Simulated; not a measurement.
Input

```yaml
crystal:
  lattice:
    - [-2.0152669596, 2.0193207917, 1.6257072187]
    - [2.0193207917, -2.0152669596, 1.6257072187]
    - [2.0132379764, 2.0132379764, -1.6207932932]
  atoms:
    - { symbol: Pa, position: [0.0, 0.0, 0.0] }
hamiltonian:
  xc: lda
  pseudopotentials:
    kind: paw
    paw:
      Pa: "pseudopotentials/Pa.paw"
basis:
  ecutwfc: 420
  fft_grid_basis: typed
kpoints:
  mp_grid: { grid: [20, 20, 18], shift: [0, 0, 0] }
magnetization:
  spin_polarized: false
scf:
  occupations: { method: fermi_dirac, width: 0.1 }
```

Terminal output

```
Warning: the record states the generating functional pbe (its physics header spells it `PBE`), which answers neither for hamiltonian.xc's functional nor for the lda family's — results may be inconsistent (PPs are generated against a specific XC)
band count auto-derived: 16 (N_el = 13.0; filled up to band 7; 11 by the electrons, moments and atoms)
Engine: dft, x86_64-unknown-linux-gnu
Pseudopotentials: kind: paw
Pseudopotential: Pa, paw, valence charge 13, recommended cutoff 420 eV (normal) 
Functional definition: SPW92
  exchange = slater_x
  correlation = pw_c
Crystal: 1 atoms, lattice volume = 26.436 Å³
Basis set: ecut = 420 eV, 529 PW (Γ)
Bands: 16, of which v1, the nominal top of the filled ones, is band 7 counted from 1 (6 counted from 0)
Symmetry: 4 space group operations
Space group: C2/m (ITA 12), of the structure as read, at distance tolerance 3.0e-5 Å
k-points: 1902 of 7200
Non-local potential: Pa, projectors of the file, l = 0: 3, l = 1: 2, l = 2: 2, l = 3: 3
PAW form: soft (Blöchl's): semilocal exchange-correlation on the pseudo side does not see the compensation charge
PAW frozen core: Pa, regenerated for the run's functional, and the local potential with it (the file was generated under x = pbe(κ = 0.804, μ = 0.2195149727645171), c = pbe(β = 0.06672455060314922))
PAW one-centre angular grid: Pa, 590 points (default); XC on 64 Gauss nodes
Initial density: superposition of atomic densities (neutral atoms: chi_scale 0, normalization atom), corrected by the library's trained network
Initial wavefunctions: pseudopotential atomic-orbital guess
Functional: x = slater, c = lda
SCF iter   1: F=—  HF=-13278.759290 eV  |F-HF|=—  |Δ(HF+E_count)|=         —  Δρ=1.26e-2  dr2=2.25e-2  ethr=1.77e-3  ⟨swp⟩=5.7  Hψ=173057  notcnv=0
SCF iter   2: F=—  HF=-13278.758080 eV  |F-HF|=—  |Δ(HF+E_count)|=   1.21e-3  Δρ=7.61e-3  dr2=1.03e-2  ethr=1.73e-4  ⟨swp⟩=1.0  Hψ=45648  notcnv=0
SCF iter   3: F=—  HF=-13278.756608 eV  |F-HF|=—  |Δ(HF+E_count)|=   1.47e-3  Δρ=1.01e-3  dr2=2.48e-4  ethr=7.89e-5  ⟨swp⟩=2.6  Hψ=39930  notcnv=0
SCF iter   4: F=—  HF=-13278.756527 eV  |F-HF|=—  |Δ(HF+E_count)|=   8.07e-5  Δρ=4.21e-4  dr2=4.73e-5  ethr=1.91e-6  ⟨swp⟩=2.5  Hψ=42764  notcnv=0
SCF iter   5: F=—  HF=-13278.756509 eV  |F-HF|=—  |Δ(HF+E_count)|=   1.77e-5  Δρ=2.52e-5  dr2=8.01e-8  ethr=3.64e-7  ⟨swp⟩=2.0  Hψ=40705  notcnv=0
SCF iter   6: F=-13278.756509 eV  HF=-13278.756509 eV  |F-HF|=3.69e-9  |Δ(HF+E_count)|=   2.45e-8  Δρ=4.77e-6  dr2=2.32e-9  ethr=6.16e-10  ⟨swp⟩=1.0  Hψ=85878  notcnv=0
SCF 1 converged in 6 iterations: F = -13278.756509 eV  dr2 = 2.32e-9
SCF converged after 6 iterations
Free energy (F): -13278.756509 eV
Harris-Foulkes:  -13278.756509 eV  (|F-HF|=3.69e-9)
Internal energy: -13278.670051 eV  (E = F + TS)
E sigma→0 (E₀):  -13278.713280 eV
Entropy (-TS):   -0.086458 eV (-86.458 meV/atom)
Fermi energy:    18.582372 eV
--- Per-component energies (eV) ---
  E_band       = 42.804338
  E_kinetic    = 249.552717
  E_local      = -319.506504  (includes V_loc(G=0)·N_el)
  E_nonlocal   = 194.347464
  E_hartree    = 101.312054
  E_xc         = -234.467461
  E_vxc        = -179.611594  (∫ρ·V_xc dr)
  E_paw        = -12092.774493  (= ΣΔE_a)
  E_vpaw       = -104.601288  (= ΣTr[D̂ρ^β])
  E_aug_tail   = 0.000005  (compensation charges beyond the density's cutoff)
  E_ewald      = -1177.406029
  E_core_change = 0.272197  (= ΣΔE_core)
  E_smearing   = -0.086458  (= −TS)
  E_closure    = 0.000000  (closes the sum)
  Σ components = -13278.756509   (vs F -13278.756509, Δ=0.00e0)
```

Run time: the run behind this needed 4.3 s of wall time on 4 threads (processor not recorded). The program was a development build.
